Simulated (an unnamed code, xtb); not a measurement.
Molecule: CCl3, charge -1, multiplicity 1. It need not be the lowest isomer of its formula. Whether it binds its extra electron was not tested at this geometry. SMILES: Cl[C-](Cl)Cl
Coordinates optimised at B3LYP-D3(BJ)/def2-TZVP (unnamed code):
```xyz
4

C      0.0197    -0.0080     0.7335
Cl    -0.0125     1.7298    -0.0672
Cl     1.4996    -0.8543    -0.1359
Cl    -1.4940    -0.8727    -0.0557
```
Charge -1, spin multiplicity 1.

Harmonic wavenumbers from GFN2-xTB (xtb, at its own minimum), cm⁻¹: 228, 228, 332, 550, 550, 609.

### Question
Give the harmonic wavenumbers at B3LYP-D3(BJ)/def2-TZVP (unnamed code, finite differences of forces, unscaled).

### Answer
205, 205, 278, 466, 466, 558 cm⁻¹. Zero-point energy 3.1 kcal/mol.

### Question
From these and the geometry, give the ideal-gas thermochemistry at 298.15 K and 1 atm (rigid rotor, harmonic oscillator).

### Answer
Point group C3v, rotational symmetry number 3. Rotational constants 3.04, 3.04, 1.59 GHz. S(trans) 40.22, S(rot) 25.30, S(vib) 7.74, S(elec, spin only) 0.00, S 73.3 cal/(mol K). H(298) - H(0) 3.77 kcal/mol; G - E(el) -15.0 kcal/mol.
